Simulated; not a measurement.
MgSiP₂ (I-42d, No. 122), treated with LDA (plane waves, PAW).

Numerical settings: plane-wave cutoff 520 eV, 8×8×8 k mesh, Fermi–Dirac smearing 0.01 eV, scalar-relativistic PAW data made under PBE.

Results at a series of volumes:

| V (Å³/atom) | E − E_lowest (meV/atom) | P (GPa) |
|---|---|---|
| 19.457 | 8.22 | 3.34 |
| 19.862 | 2.00 | 1.61 |
| 20.267 | 0.00 | 0.00 |
| 20.673 | 1.91 | -1.48 |
| 21.078 | 7.39 | -2.83 |

### Question
Estimate the bulk modulus and its pressure derivative from these points.

### Answer
V0 = 20.267 Å³/atom, B0 = 76.9 GPa, B′ = 3.2 (fit to the energies at full precision).

Shape and atoms are relaxed at each volume.

Note: the relaxation could not lower the start's symmetry, so the cell can be a saddle point above a distorted one.

The computed numbers hold no vibrational or temperature effects.

It cost very roughly 12 core-minutes of CPU time.
